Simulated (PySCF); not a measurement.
methane (CH₄), SMILES C. Atoms are numbered in the order given.

```xyz
5

C      0.0000     0.0000     0.0000
H      0.6289    -0.6289     0.6289
H     -0.6289    -0.6289    -0.6289
H     -0.6289     0.6289     0.6289
H      0.6289     0.6289    -0.6289
```
Charge 0, spin multiplicity 1.

Coordinates come from a B3LYP-D3(BJ)/def2-TZVPD optimisation.

All values below come from r2SCAN/def2-TZVPD (PySCF).

Mulliken values depend strongly on the basis, most of all with diffuse functions as here. ESP charges are fitted to the potential on shells at 1.4 to 2.0 van der Waals radii. Atomic charges (e):

| atom | Mulliken | ESP fit | meta-Löwdin | IAO |
|---|---|---|---|---|
| C1 | -0.72 | -0.71 | -0.50 | (withheld) |
| H2 | 0.18 | 0.18 | 0.12 | (withheld) |
| H3 | 0.18 | 0.18 | 0.12 | (withheld) |
| H4 | 0.18 | 0.18 | 0.12 | (withheld) |
| H5 | 0.18 | 0.18 | 0.12 | (withheld) |

Problem. What belongs in the gaps? (An estimate is asked for; the answer gives what the named calculation found.)

Solution. 
- C1, IAO: -0.62
- H2, IAO: 0.15
- H3, IAO: 0.15
- H4, IAO: 0.15
- H5, IAO: 0.15
